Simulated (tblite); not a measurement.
Compound: C₄H₉OS (doublet state).
Z-matrix (Å and degrees, GFN2-xTB geometry), rows numbered from 1:
```
C 
C   1  1.4724
O   2  1.4110  1  114.23
C   3  1.4108  2  113.54  1    69.39
C   4  1.5175  3  108.37  2  -179.86
S   5  1.8247  4  111.22  3   -65.19
H   1  1.0718  2  119.94  3    23.70
H   1  1.0710  2  119.86  3  -165.40
H   2  1.1056  1  110.46  3   124.86
H   2  1.1049  1  110.88  3  -117.08
H   4  1.1008  3  110.49  2   -59.72
H   4  1.1017  3  110.00  2    59.62
H   5  1.0882  4  110.78  3   177.03
H   5  1.0894  4  110.44  3    54.93
H   6  1.3282  5   94.61  4    52.89
```

Computed values, GFN2-xTB/tblite, gas phase, harmonic and unscaled. The method is semi-empirical: single wavenumbers can be off by several per cent or more. Modes of hydrogen on sulfur can be 10 to 20 % off. One conformer, not necessarily the lowest. Open shells enter through the occupations alone, without spin polarisation, and single modes of such species can be off by tens of per cent.

Harmonic wavenumbers (cm⁻¹): 43.4, 75.2, 135.5, 177.0, 226.4, 270.1, 286.2, 403.2, 437.5, 512.7, 687.7, 741.8, 870.0, 875.7, 954.0, 991.2, 1031.9, 1066.5, 1094.2, 1138.1, 1151.6, 1195.8, 1219.8, 1258.7, 1314.6, 1337.3, 1374.8, 1417.9, 1424.0, 1481.6, 2464.5, 2774.1, 2812.4, 2848.1, 2878.6, 2994.2, 3021.4, 3143.5, 3194.6.

A = 8723, B = 1214, C = 1120 MHz; mass 105.037 u (most abundant isotopes); point group C1, symmetry number 1; spin multiplicity 2.

Q: What is the zero-point energy?

A: Half the sum of the wavenumbers: 25663 cm⁻¹ = 73.37 kcal/mol.

Q: Give the ideal-gas entropy at 350 K and 1 bar in the rigid-rotor, harmonic-oscillator model (classical rotation).

A: Translation 40.69, rotation 28.17, vibration 27.42, spin (R ln 2) 1.38: S = 97.7 cal/(mol K).

Q: And Cp and H(350 K) − H(0)?

A: Cp = 35.01 cal/(mol K), of which vibrations give 27.06 (their classical limit is 39 R = 77.5); H(350 K) − H(0) = 7.69 kcal/mol without the zero-point energy, 4.91 from vibrations.

Q: What must be added to the electronic energy to get the Gibbs energy at 350 K and 1 bar?

A: ZPE + [H(350 K) − H(0)] − T·S = 73.37 + 7.69 − 34.18 = 46.88 kcal/mol.

Q: Which modes carry the vibrational entropy at 350 K?

A: 43.4 cm⁻¹: 5.42; 75.2 cm⁻¹: 4.33; 135.5 cm⁻¹: 3.18; 177.0 cm⁻¹: 2.66; 226.4 cm⁻¹: 2.20; 270.1 cm⁻¹: 1.88 cal/(mol K); the other 33 give 7.76 together.

Q: Blend soft modes into free rotors: weight 1/[1 + (100 cm⁻¹/ν̃)⁴] for the oscillator and the rest for a rotor with moment μB/(μ + B), μ = h/(8π²ν), B = 10⁻⁴⁴ kg m². What vibrational entropy results?

A: 25.01 cal/(mol K) in place of 27.42, which changes −T·S at 350 K by +0.85 kcal/mol.

Q: How do the functions run with temperature in this model?

A: 
```tsv
T (K)	S (cal/(mol K))	Cp (cal/(mol K))	H − H(0) (kcal/mol)	G − H(0) (kcal/mol)	ln q(vib)
50	57.6	12.2	0.49	-2.39	0.49
100	67.5	16.8	1.22	-5.53	1.50
298.15	92.4	31.1	5.98	-21.56	5.69
373.15	100.0	36.7	8.52	-28.78	7.20
500	111.9	45.0	13.72	-42.22	9.72
750	132.5	56.7	26.53	-72.84	14.48
1000	149.9	64.4	41.72	-108.20	18.91
```

q(vib) and H(0) count from the zero-point level.

Hindered rotation and anharmonicity are outside this model. Other conformers, if any are populated, would add a mixing term that is left out. The structure is chiral; the term R ln 2 for an equal mix with its mirror image is left out.

The run took 0.29 s wall on one thread of an Arm Neoverse V2, no GPU, shared host with 96 logical CPUs at a one-minute load of 20. The figure is for the frequency step alone.
